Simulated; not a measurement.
Two isomers of C3H6S2: A = `C1CSCS1`, B = `CCSC=S`.

Calculated with an electronic-structure code (gas phase, PBE0-D4/def2-TZVP geometries, no zero-point term in ΔE). CBS: MP2 limit from def2 TZ/QZ plus the TZ coupled-cluster correction, frozen cores. Functionals use def2-TZVPP. B3LYP here is the variant with VWN-RPA as its local correlation; programs differ in this. One conformer a species, not always the lowest.

Problem. Which is lower in electronic energy at CCSD(T)/CBS, and by how much? (An estimate is asked.)

Solution. The program gave: A, by 47.0 kJ/mol.

Problem. Give E(B) − E(A) in kJ/mol with B3LYP, B2PLYP, ωB97M-V, MP2/def2-TZVPP, B3LYP-D4, PBE-D4, CCSD(T)/def2-TZVPP. (Estimate.)

Solution. The calculation gave: B3LYP 19.9, B2PLYP 29.4, ωB97M-V 50.2, MP2/def2-TZVPP 48.4, B3LYP-D4 27.3, PBE-D4 32.6, CCSD(T)/def2-TZVPP 42.8. None reverses the order clearly.

Largest T1 diagnostic: 0.015.

From PBE to PBE0 (25 % exact exchange), in def2-TZVPP and without D4, E(B) − E(A) moves by +19.7 kJ/mol. The D4 term adds +7.4 kJ/mol with B3LYP and +3.4 kJ/mol with PBE0; it sums over pairs of atoms, weighted by their polarisabilities, and B3LYP, whose exchange is more repulsive, gets the larger term.

Wall-clock times of runs on species here (11 atoms): PBE-D4/def2-TZVPP single point (2 runs), 2.5 to 2.9 s each; B3LYP-D4/def2-TZVPP single point (2 runs), 4.9 to 6 s each; PBE0-D4/def2-TZVP relaxation (2 runs), 32 to 34 s each; PBE0-D4/def2-TZVP vibrational analysis, 2.9 min. They ran on 4 threads of Arm Neoverse V1. The hosts were shared, and the program was a development build.
